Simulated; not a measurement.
Calculated with an electronic-structure code (gas phase, PBE0-D4/def2-TZVP geometries, no zero-point term in ΔE). CBS: MP2 limit from def2 TZ/QZ plus the TZ coupled-cluster correction, frozen cores. This one scheme is used for every species. Functionals use def2-TZVPP. One conformer a species, not always the lowest.

Consider the hydrogenolysis of a C–C bond: `C=CCC(C)C` + H₂ → `C=CCCC` + CH₄.

(1) Is it downhill or uphill in electronic energy at CCSD(T)/CBS, and by how much? (An estimate is asked.)

(2) What do these levels give: r2SCAN-D4, ωB97M-V, r2SCAN, PBE0, SCS-MP2/def2-TZVPP, CCSD(T)/def2-TZVPP? (Best estimate.)

Largest T1 diagnostic among the species: 0.009.

Answers

(1) The program gave: Downhill: ΔE = -63.7 kJ/mol.

(2) The calculation gave: r2SCAN-D4 -67.3, ωB97M-V -66.0, r2SCAN -70.1, PBE0 -75.8, SCS-MP2/def2-TZVPP -64.8, CCSD(T)/def2-TZVPP -64.3 kJ/mol.

The D4 term adds +14.5 kJ/mol with B3LYP and +8.2 kJ/mol with PBE0; it sums over pairs of atoms, weighted by their polarisabilities, and B3LYP, whose exchange is more repulsive, gets the larger term. In def2-TZVPP, CCSD(T) changes the Hartree–Fock value by +28.6 kJ/mol (the triples alone add +5.1 kJ/mol) and MP2 changes it by +33.9 kJ/mol.

B3LYP here is the variant with VWN-RPA as its local correlation; programs differ in this.

Wall times of runs on species here (2 to 18 atoms): PBE0-D4/def2-TZVP vibrational analysis (2 runs), 0.15 to 1.7 s each on 2 threads; PBE0-D4/def2-TZVP relaxation (4 runs), 0.15 to 27 s each on 2 threads, plus one NVIDIA H100 GPU for 2 of the runs. The processor was AMD EPYC 7R13 (where recorded). Some hosts and some GPUs were shared, so the times are rough. The program was a development build.
